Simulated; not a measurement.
Cubic perovskite KNbO3 (cubic high-temperature phase) was calculated with PBE (plane waves, PAW).

Numerical settings: plane-wave cutoff 520 eV, 6×6×6 k mesh, perturbation theory, no spin polarisation, scalar-relativistic PAW data made under PBE.

The cell has the measured lattice parameters. Conventional cell: a = 4.0200 Å, b = 4.0200 Å, c = 4.0200 Å, α = 90.00°, β = 90.00°, γ = 90.00°.

Harmonic phonon frequencies (cm⁻¹; i marks an imaginary mode; at Γ without the LO shift):

```tsv
q point	frequencies
Γ	235i 235i 235i 0 0 0 182 182 182 249 249 249 469 469 469
X	184i 184i 140 140 158 158 183 245 272 321 321 430 430 446 773
M	138i 153 153 157 158 259 259 320 320 352 389 389 429 442 821
R	149 149 149 173 173 173 340 340 340 386 386 413 413 413 854
```

Imaginary modes appear, so the structure is dynamically unstable at this level.

Note: the run warned that the k mesh is coarse for the response to a field; the run finds an imaginary mode (235i cm⁻¹), so the cell is a saddle point at this level; the cell isn't this level's own, so it is under some stress, which shifts stiffness and frequencies.

The program is a code for electronic structure.
